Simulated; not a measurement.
Cost and result for the atomization energy of `CSC(C)F` (12 atoms, 11 bonds).

```tsv
atom	x (Å)	y (Å)	z (Å)
C1	-0.080	-0.564	-1.726
S2	-1.327	-0.736	-0.440
C3	-0.713	0.396	0.811
C4	0.710	0.175	1.252
F5	-0.835	1.713	0.388
H6	0.068	0.486	-1.978
H7	0.866	-1.027	-1.449
H8	-0.477	-1.078	-2.602
H9	-1.409	0.260	1.645
H10	1.403	0.326	0.423
H11	0.833	-0.839	1.636
H12	0.963	0.887	2.040
```

Charge 0, multiplicity 1. All single points use the PBE0-D4/def2-TZVP geometry. It is one conformer, not always the lowest. Program: an electronic-structure code. All runs use 4 threads of an Arm Neoverse V2 on a shared host. Times are those of one run each, without the atoms' runs, and a repeat can differ threefold. Electronic energies, without spin–orbit coupling; frozen cores. CCSD(T)/CBS adds CCSD(T) − MP2 in def2-TZVPP to the MP2 limit, and its time is that of the two runs behind it. T1 = 0.011. B3LYP takes the VWN-RPA correlation (the form of Gaussian; ORCA's B3LYP/G).

CCSD(T)/CBS is a level of theory with its own doubt, some kJ/mol a heavy atom from the limit and from the frozen cores, so smaller differences don't rank the functionals.

```json
{"level": "PBE-D4/def2-TZVPP (with forces)", "functions": "264", "wall time": "2.2 s", "atomization (kJ/mol)": "4598.2", "difference from CCSD(T)/CBS": "105.3", "per bond": "9.6"}
{"level": "PBE0-D4/def2-TZVPP", "functions": "264", "wall time": "2.6 s", "atomization (kJ/mol)": "4520.5", "difference from CCSD(T)/CBS": "27.6", "per bond": "2.5"}
{"level": "B3LYP-D4/def2-TZVPP (with forces)", "functions": "264", "wall time": "4.1 s", "atomization (kJ/mol)": "4489.3", "difference from CCSD(T)/CBS": "-3.6", "per bond": "-0.3"}
{"level": "r2SCAN-D4/def2-TZVPP (with forces)", "functions": "264", "wall time": "4.2 s", "atomization (kJ/mol)": "4510.3", "difference from CCSD(T)/CBS": "17.4", "per bond": "1.6"}
{"level": "B2PLYP/def2-TZVPP", "functions": "264", "wall time": "4.9 s", "atomization (kJ/mol)": "4441.7", "difference from CCSD(T)/CBS": "-51.2", "per bond": "-4.7"}
{"level": "ωB97X-V/def2-TZVPP", "functions": "264", "wall time": "7 s", "atomization (kJ/mol)": "4507.4", "difference from CCSD(T)/CBS": "14.5", "per bond": "1.3"}
{"level": "ωB97M-V/def2-TZVPP (with forces)", "functions": "264", "wall time": "10 s", "atomization (kJ/mol)": "4512.8", "difference from CCSD(T)/CBS": "19.9", "per bond": "1.8"}
{"level": "MP2/def2-QZVPP", "functions": "508", "wall time": "21 s", "atomization (kJ/mol)": "4510.3", "difference from CCSD(T)/CBS": "17.4", "per bond": "1.6"}
{"level": "CCSD(T)/def2-TZVPP", "functions": "264", "wall time": "2.6 min", "atomization (kJ/mol)": "4381.8", "difference from CCSD(T)/CBS": "-111.1", "per bond": "-10.1"}
{"level": "CCSD(T)/CBS(def2)", "functions": "–", "wall time": "3 min", "atomization (kJ/mol)": "4492.9", "difference from CCSD(T)/CBS": "0.0", "per bond": "0.0"}
```

The D4 term adds +37.2 kJ/mol with B3LYP and +19.4 kJ/mol with PBE0; it sums over pairs of atoms, weighted by their polarisabilities, and B3LYP, whose exchange is more repulsive, gets the larger term. From PBE to PBE0 (25 % exact exchange), in def2-TZVPP and without D4, the atomization energy moves by −73.9 kJ/mol: exact exchange takes away binding that semilocal exchange gives to molecules. In def2-TZVPP, CCSD(T) changes the Hartree–Fock value by +1088.4 kJ/mol (the triples alone add +64.8 kJ/mol) and MP2 changes it by +1151.7 kJ/mol; breaking electron pairs costs correlation energy, which Hartree–Fock lacks.
